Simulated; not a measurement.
Calculated with an electronic-structure code (gas phase, PBE0-D4/def2-TZVP geometries, no zero-point term in ΔE). CCSD(T)/CBS is the MP2 limit (def2-TZVPP, def2-QZVPP) plus CCSD(T) − MP2 in def2-TZVPP, frozen cores. DFT in def2-TZVPP. B3LYP here is the variant with VWN-RPA as its local correlation; programs differ in this. One conformer a species, not always the lowest.

Consider the isomerisation: `C=C=NCS` → `C1=NCCS1`.

Question: Is it downhill or uphill in electronic energy at CCSD(T)/CBS, and by how much? (An estimate is asked.)

Answer: The calculation gave: Downhill: ΔE = -31.8 kcal/mol.

Question: What do these levels give: PBE-D4, ωB97M-V, B2PLYP, B3LYP, SCS-MP2/def2-QZVPP, CCSD/CBS(def2)? (An estimate is asked.)

Answer: The calculation gave: PBE-D4 -29.5, ωB97M-V -29.5, B2PLYP -27.6, B3LYP -24.5, SCS-MP2/def2-QZVPP -31.4, CCSD/CBS(def2) -31.0 kcal/mol.

Largest T1 diagnostic among the species: 0.014.

In def2-TZVPP, CCSD(T) changes the Hartree–Fock value by −6.1 kcal/mol (the triples alone add −0.8 kcal/mol) and MP2 changes it by −7.8 kcal/mol. From PBE to PBE0 (25 % exact exchange), in def2-TZVPP and without D4, ΔE moves by −2.5 kcal/mol.

Wall-clock times of runs on species here (10 atoms): PBE-D4/def2-TZVPP single point (2 runs), 2.3 to 2.8 s each; CCSD(T)/def2-TZVPP single point (2 runs), 1.7 min each. They ran on 4 threads of Arm Neoverse V1. The hosts were shared with other jobs. The program was a development build.
